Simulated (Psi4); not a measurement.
# AlH3S (SMILES [AlH2][SH]) at MP2/def2-TZVP

What is the vertical singlet–triplet gap of AlH3S at MP2/def2-TZVP? 

Program for the calculation: Psi4 1.11.

3 further runs of the same task are left out: 3 set aside as unsound or not needed.

**1. The structure to begin with**

AlH3S: 5 atoms, total charge 0, spin state singlet. SMILES: `[AlH2][SH]`. The shape is that of a PBE0-D4/def2-TZVP optimisation.

Bond lengths: Al1–S2 2.181 Å, Al1–H3 1.579 Å, Al1–H4 1.581 Å, S2–H5 1.344 Å. Angles: Al1–S2–H5 93.7°, S2–Al1–H3 116.5°, S2–Al1–H4 118.9°, H3–Al1–H4 124.6°.

**2. The energy at MP2/def2-TZVP**

File calc.in:

```
memory 1600 MB

molecule m {
  0 1
  Al
  S 1 2.181183
  H 1 1.578613 2 116.54448
  H 1 1.58061 3 124.59871 2 179.99456
  H 2 1.344008 1 93.71841 3 179.9973
  units angstrom
  symmetry c1
}

set {
  puream          true
  e_convergence   1e-09
  d_convergence   1e-08
  scf_type        pk
  num_frozen_docc 10
  mp2_type        conv
}

result, w = energy('mp2/def2-TZVP', return_wfn=True)
```

The run is started by

```bash
$ psi4 -n 1 calc.in calc.out
```

calc.out:

```text
[...]
  Running in c1 symmetry.
[...]
  Nuclear repulsion =   73.814897903616156
[...]
  Multiplicity = 1
[...]
  Nalpha       = 16
  Nbeta        = 16
[...]
    Number of basis functions: 92
[...]
   @RHF iter   1:  -641.21311640908016   -5.98731e-01   3.01063e-03 ADIIS/DIIS
[...]
   @RHF iter  11:  -641.24807134046137   -2.50111e-12   2.62910e-09 DIIS
[...]
    Orbital Energies [Eh]
    ---------------------
    Doubly Occupied:
       1A    -91.942952     2A    -58.490819     3A     -8.949687
       4A     -6.631031     5A     -6.630173     6A     -6.629725
       7A     -4.906261     8A     -3.221464     9A     -3.219756
      10A     -3.218927    11A     -0.953835    12A     -0.576337
      13A     -0.531853    14A     -0.441983    15A     -0.424899
      16A     -0.386854
[...]
  @RHF Final Energy:  -641.24807134046137
   => Energetics <=
    Nuclear Repulsion Energy =             73.8148979036161563
    One-Electron Energy =               -1035.8128268904829383
    Two-Electron Energy =                 320.7498576464054736
    Total Energy =                       -641.2480713404613653
[...]
 Multipole Moments:
 ------------------------------------------------------------------------------------
     Multipole            Electronic (a.u.)      Nuclear  (a.u.)        Total (a.u.)
 ------------------------------------------------------------------------------------
 L = 1.  Multiply by 2.5417464519 to convert [e a0] to [Debye]
 Dipole X            :          0.0002310           -0.0001693            0.0000618
 Dipole Y            :          0.8648817           -1.1903724           -0.3254907
 Dipole Z            :          1.0531326           -1.3679883           -0.3148557
 Magnitude           :                                                    0.4528558
[...]
	SCS-MP2 Total Energy (a.u.)        :  -641.50634467925261
	SOS-MP2 Total Energy (a.u.)        :  -641.51036046810793
	SCSN-MP2 Total Energy (a.u.)       :  -641.33339771330316
[...]
	SOS-PI-MP2 Total Energy (a.u.)     :  -641.53053655485007
[...]
	MP2 Total Energy (a.u.)            :  -641.49831310154195
[...]
```

Run time: 6.3 s. Hardware: 1 thread of Intel Xeon Platinum 8259CL at 2.50GHz (Skylake/Cascade Lake), shared host; peak memory 0.49 GiB.

**3. The triplet, same level**

File input.dat:

```
memory 1600 mb

molecule mol {
  0 3
  Al    -0.616100    -0.064200    -0.181700
  S      1.129100    -0.343100     1.096600
  H     -1.981700    -0.650100     0.351100
  H     -0.441100     0.696000    -1.556400
  H      1.959700     0.287800     0.249000
  units angstrom
  symmetry c1
}

set {
  basis           def2-TZVP
  reference       uhf
  puream          true
  e_convergence   1e-09
  d_convergence   1e-08
  scf_type        pk
  num_frozen_docc 10
  mp2_type        conv
  maxiter         100
}

energy_value, wavefunction = energy('mp2', return_wfn=True)
```

The run is started by

```bash
$ psi4 -n 1 input.dat output.dat
```

output.dat:

```text
[...]
  Running in c1 symmetry.
[...]
  Nuclear repulsion =   73.814899731463512
[...]
  Multiplicity = 3
[...]
  Nalpha       = 17
  Nbeta        = 15
[...]
    Number of basis functions: 92
[...]
   @UHF iter   1:  -640.97343805926107   -3.59053e-01   3.09633e-03 ADIIS/DIIS
[...]
   @UHF iter  21:  -641.03847684488937   -6.13909e-12   6.88476e-09 DIIS
[...]
   @S^2 Observed:                2.008040745E+00
[...]
    Orbital Energies [Eh]
    ---------------------
    Alpha Occupied:
       1A    -91.946137     2A    -58.502513     3A     -8.952507
       4A     -6.634239     5A     -6.633258     6A     -6.633246
       7A     -4.920218     8A     -3.239851     9A     -3.238194
      10A     -3.231200    11A     -0.959567    12A     -0.750489
      13A     -0.561222    14A     -0.494187    15A     -0.435387
      16A     -0.400137    17A     -0.208421
    Alpha Virtual:
      18A      0.065227    19A      0.095312    20A      0.141367
      21A      0.152200    22A      0.209720    23A      0.211861
      24A      0.244728    25A      0.268224    26A      0.275416
[...]
  @UHF Final Energy:  -641.03847684488937
   => Energetics <=
    Nuclear Repulsion Energy =             73.8148997314635125
    One-Electron Energy =               -1035.2952661332456046
    Two-Electron Energy =                 320.4418895568927610
    Total Energy =                       -641.0384768448893738
  UHF NO Occupations:
  HONO-2 :   15  A 1.9976349
  HONO-1 :   16  A 1.0000000
[...]
 Multipole Moments:
 ------------------------------------------------------------------------------------
     Multipole            Electronic (a.u.)      Nuclear  (a.u.)        Total (a.u.)
 ------------------------------------------------------------------------------------
 L = 1.  Multiply by 2.5417464519 to convert [e a0] to [Debye]
 Dipole X            :          0.6124430           -0.4192212            0.1932218
 Dipole Y            :         -0.1121334            0.7446734            0.6325400
 Dipole Z            :          0.4751725           -1.5994045           -1.1242320
 Magnitude           :                                                    1.3043539
[...]
	SCS-MP2 Total Energy (a.u.)        :  -641.28218029654283
	SOS-MP2 Total Energy (a.u.)        :  -641.26394823492910
	SCSN-MP2 Total Energy (a.u.)       :  -641.13474213021004
[...]
	SOS-PI-MP2 Total Energy (a.u.)     :  -641.30152679993569
[...]
	MP2 Total Energy (a.u.)            :  -641.28106585476382
[...]
```

It took 8.4 s on 1 thread of Intel Xeon Platinum 8259CL at 2.50GHz (Skylake/Cascade Lake), shared host; peak memory 0.48 GiB.

**4. Results**

At MP2/def2-TZVP, 10 core orbitals frozen:

| quantity | value |
| --- | --- |
| singlet: total energy | -641.49831 Eh |
| singlet: HOMO energy (Hartree–Fock orbitals) | -10.53 eV |
| singlet: LUMO energy (Hartree–Fock orbitals) | 1.27 eV |
| singlet: HOMO–LUMO gap (Hartree–Fock orbitals) | 11.79 eV |
| singlet: correlation energy (10 core orbitals frozen) | -250.2 mEh |
| triplet: total energy | -641.28107 Eh |
| triplet: HOMO energy (Hartree–Fock orbitals) (highest over α and β) | -5.67 eV |
| triplet: LUMO energy (Hartree–Fock orbitals) (lowest over α and β) | -3.30 eV |
| triplet: correlation energy (10 core orbitals frozen) | -242.6 mEh |
| triplet: ⟨S²⟩ of the reference determinant | 2.008 |
| vertical energy of the triplet above the singlet | 5.912 eV |

At this shape the triplet lies 5.91 eV (570 kJ/mol) above the singlet.
